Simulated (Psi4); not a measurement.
# CN (SMILES [C]#N) at U-wB97M-V/aug-cc-pVTZ (sweep point 11)

What is the vertical ionisation energy of CN at U-wB97M-V/aug-cc-pVTZ (sweep point 11)? 

The results are computed with Psi4 1.11.

### 1 The system as given

CN: 2 atoms, total charge 0, spin state doublet. As SMILES, `[C]#N`. Geometry: relaxed at PBE0-D4/def2-TZVP.

Bond lengths: C1–N2 1.160 Å.

### 2 A single-point energy at U-wB97M-V/aug-cc-pVTZ (sweep point 11)

Input file cn.in:

```
memory 1600 MB

molecule {
  0 2
  C      0.93654827    -0.30311207     0.48225811
  N     -0.93654827     0.30311207    -0.48225811
  units au
  symmetry c1
}

set globals {
  basis aug-cc-pVTZ
  reference uks
  puream true
  scf_type pk
  dft_radial_points 99
  dft_spherical_points 590
  maxiter 150
}

e_tot = energy('wb97m-v')
print_variables()
```

Started as:

```sh
$ psi4 -n 1 cn.in cn.out
```

cn.out (excerpt; [...] marks lines left out):

```text
[...]
  Running in c1 symmetry.
[...]
  Nuclear repulsion =   19.157741520241903
[...]
  Multiplicity = 2
[...]
  Nalpha       = 7
  Nbeta        = 6
[...]
    Number of basis functions: 92
[...]
   @UKS iter   1:   -92.60814132563148   -7.04088e-01   5.67386e-03 DIIS/ADIIS
[...]
   @UKS iter  11:   -92.71664723714140   -4.41868e-08   1.21072e-07 DIIS
[...]
   @S^2 Observed:                7.602609433E-01
[...]
    Orbital Energies [Eh]
    ---------------------
    Alpha Occupied:
       1A    -14.570857     2A    -10.465185     3A     -1.086585
       4A     -0.607231     5A     -0.508469     6A     -0.497163
       7A     -0.497163
    Alpha Virtual:
       8A      0.049328     9A      0.051255    10A      0.051255
      11A      0.056720    12A      0.087485    13A      0.087485
      14A      0.129872    15A      0.149027    16A      0.149027
      17A      0.228423    18A      0.260395    19A      0.260395
      20A      0.325375    21A      0.358151    22A      0.358151
      23A      0.421358    24A      0.421358    25A      0.437010
[...]
  @UKS Final Energy:   -92.71664723714140
   => Energetics <=
    Nuclear Repulsion Energy =             19.1577415202419026
    One-Electron Energy =                -162.4508800720171848
    Two-Electron Energy =                  59.2383936202065513
    DFT Exchange-Correlation Energy =      -8.7165128246911063
    Empirical Dispersion Energy =           0.0000000000000000
    VV10 Nonlocal Energy =                  0.0546105191184352
    Total Energy =                        -92.7166472371414017
[...]
 Multipole Moments:
 ------------------------------------------------------------------------------------
     Multipole            Electronic (a.u.)      Nuclear  (a.u.)        Total (a.u.)
 ------------------------------------------------------------------------------------
 L = 1.  Multiply by 2.5417464519 to convert [e a0] to [Debye]
 Dipole X            :          0.0000000            0.0000000            0.0000000
 Dipole Y            :          0.0000000           -0.0000000            0.0000000
 Dipole Z            :          0.6068117            0.0015550            0.6083667
 Magnitude           :                                                    0.6083667
[...]
```

It took 39 s on 1 thread of Intel Xeon Platinum 8259CL at 2.50GHz (Skylake/Cascade Lake), shared host; peak memory 0.81 GiB.

### 3 The singlet cation

Input file input.dat:

```
memory 1600 MB

molecule molecule1 {
  1 1
  C      0.93654827    -0.30311207     0.48225811
  N     -0.93654827     0.30311207    -0.48225811
  units bohr
  symmetry c1
}

set basis aug-cc-pVTZ
set puream true
set scf_type pk
set dft_radial_points 99
set dft_spherical_points 590

result, w = energy('wb97m-v', return_wfn=True)
```

Started as:

```sh
$ psi4 -i input.dat -o output.dat -n 1
```

output.dat (excerpt; [...] marks lines left out):

```text
[...]
  Running in c1 symmetry.
[...]
  Nuclear repulsion =   19.157741520241903
[...]
  Multiplicity = 1
[...]
  Nalpha       = 6
  Nbeta        = 6
[...]
    Number of basis functions: 92
[...]
   @RKS iter   1:   -91.96754641235020   -6.34934e-02   6.66515e-03 DIIS/ADIIS
[...]
   @RKS iter   9:   -92.16333362113585   -5.25134e-08   1.59252e-07 DIIS
[...]
    Orbital Energies [Eh]
    ---------------------
    Doubly Occupied:
       1A    -15.019792     2A    -10.932001     3A     -1.479839
       4A     -0.946685     5A     -0.875221     6A     -0.875221
[...]
  @RKS Final Energy:   -92.16333362113585
   => Energetics <=
    Nuclear Repulsion Energy =             19.1577415202419026
    One-Electron Energy =                -157.0245341272848805
    Two-Electron Energy =                  54.1554357024945858
    DFT Exchange-Correlation Energy =      -8.5032963527312191
    Empirical Dispersion Energy =           0.0000000000000000
    VV10 Nonlocal Energy =                  0.0513196361437690
    Total Energy =                        -92.1633336211358483
[...]
 Multipole Moments:
 ------------------------------------------------------------------------------------
     Multipole            Electronic (a.u.)      Nuclear  (a.u.)        Total (a.u.)
 ------------------------------------------------------------------------------------
 L = 1.  Multiply by 2.5417464519 to convert [e a0] to [Debye]
 Dipole X            :          0.0000000            0.0000000            0.0000000
 Dipole Y            :         -0.0000000           -0.0000000           -0.0000000
 Dipole Z            :          0.8244137            0.0015550            0.8259688
 Magnitude           :                                                    0.8259688
[...]
```

Wall time 29 s (1 thread of Intel Xeon Platinum 8259CL at 2.50GHz (Skylake/Cascade Lake), shared host); peak memory 0.8 GiB.

### 4 Outcome

At U-wB97M-V/aug-cc-pVTZ (sweep point 11):

| quantity | value |
| --- | --- |
| doublet CN: total energy | -92.71665 Eh |
| doublet CN: dipole moment | 1.55 D |
| doublet CN: HOMO energy (highest over α and β) | -13.17 eV |
| doublet CN: LUMO energy (lowest over α and β) | -4.48 eV |
| doublet CN: ⟨S²⟩ | 0.760 |
| singlet cation: total energy | -92.16333 Eh |
| singlet cation: HOMO energy | -23.82 eV |
| singlet cation: LUMO energy | -16.12 eV |
| singlet cation: HOMO–LUMO gap | 7.69 eV |
| vertical ionisation energy (to the singlet cation) | 15.056 eV |

What this shows: Removing an electron at fixed nuclei costs 15.06 eV (347 kcal/mol). Only the singlet of the ionised species was computed; a triplet could lie lower.
